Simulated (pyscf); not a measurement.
Single points on ωB97X-D3(BJ)/def2-SVP structures (PySCF, gas phase).

Q: For H₂As–GaH–AsH₂ + SiH₂ [singlet] → H₃Si–AsH–GaH–AsH₂, an insertion (singlet surface; As–H broken, As–Si, H–Si formed), PBE/def2-TZVP gives ΔE‡ = -0.59 eV and ΔE = -2.84 eV (zero: the separated reactants). In which direction and how far do B3LYP-D3(BJ)/def2-TZVP, M06-2X/def2-TZVP, ωB97M-D3(BJ)/def2-TZVP move these?

A: B3LYP-D3(BJ): ΔE‡ = -0.27 eV, ΔE = -2.79 eV; M06-2X: ΔE‡ = -0.25 eV, ΔE = -2.84 eV; ωB97M-D3(BJ): ΔE‡ = -0.11 eV, ΔE = -2.75 eV. PBE's barrier lies under all of them, by 0.32 to 0.49 eV. Its reaction energy matches one of them and lies within 0.09 eV of the others. Low barriers are usual for a GGA, whose delocalisation error favours stretched bonds. On the reactant side the descent ends in an adduct with a As–Si contact, 0.61 eV under the separated species and 0.27 eV under the saddle at ωB97X-D3(BJ)/def2-TZVP. At PBE, B3LYP-D3(BJ), M06-2X, ωB97M-D3(BJ) the saddle lies under the separated reactants, which points to a path from their complex (located at ωB97X-D3(BJ) alone). What is counted as formed (As–Si) is already present as a longer contact in the reactant adduct; forming that adduct is a step of its own. At ωB97X-D3(BJ)/def2-TZVP the barrier from the zero used here is -0.34 eV. In H₃Si–AsH–GaH–AsH₂ the SiH₃ group leans towards Ga; this close Ga–Si contact is no dative bond from Si, which has no lone pair left. One saddle was located; it need not be the lowest between these sides. Elements up to Kr have no core potential and no relativistic terms here.
